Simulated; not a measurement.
Born–Oppenheimer molecular dynamics of C2H6O + H2 (11 atoms, charge 0, multiplicity 1). It goes on from the last frame of an earlier run, with new velocities.

All numbers below come from RKS BLYP/6-31G.

```yaml
ensemble: NVT, Nosé–Hoover chain
time_step: 2.5 fs
steps_asked: 40
set_temperature: 700 K
thermostat: time constant 20 fs, chain length 1
seed: 686592
```

First frame:

```xyz
11
Properties=species:S:1:pos:R:3
H 0.663 -0.755 -3.670
H 0.545 -1.053 -2.961
C -0.220 0.328 1.606
C 0.486 -0.026 0.254
O -0.253 -0.961 -0.657
H 0.398 1.095 2.101
H -0.465 -0.425 2.358
H -1.208 0.716 1.500
H 1.467 -0.495 0.505
H 0.672 0.890 -0.300
H -0.934 -0.374 -1.069
```

**Question.** What does the run give?

**Answer.** All steps were run.

| Property | Result |
| --- | --- |
| steps done | 40 |
| time covered | 100 fs |
| mean temperature over the second half | 53 K |
| spread of the potential energy over the second half | 39.9 meV per atom |
| mean potential energy of the second half above the start | 520.1 meV per atom |

The conserved energy changed by up to 3800 meV per atom, so the integration failed: the time step of 2.5 fs is too long for the fastest motions that this run met, and the later frames carry no physical meaning.

**Question.** What happens to the structure?

**Answer.** Parted: H1–H2 0.78 → 6.80 Å, C4–H10 1.09 → 2.09 Å. Joined: H2–H10 3.30 → 0.77 Å. It ends as C2H5O + H + H2. Pairs count as bonded within 1.25 times the sum of covalent radii (0.12 Å more for H–H). Another seed would give other details.

**Question.** How do temperature and energy run in time?

**Answer.** 
```csv
time (fs),T (K),potential energy less start (eV),conserved less start (meV/atom)
0,700,0.000,0.00
7.5,573,1.438,116.04
15,23536,6.383,3793.10
22.5,443,7.558,3765.76
30,96,6.658,3760.43
37.5,26,6.469,3759.75
45,15,6.389,3759.67
52.5,17,6.314,3759.69
60,27,6.214,3759.80
67.5,60,6.019,3760.24
75,67,5.725,3759.94
82.5,79,5.427,3757.21
90,63,5.241,3757.03
97.5,44,5.129,3757.25
```

The run took 48 s on 1 thread of Arm Neoverse V1, on a shared host, peak memory 0.08 GiB.
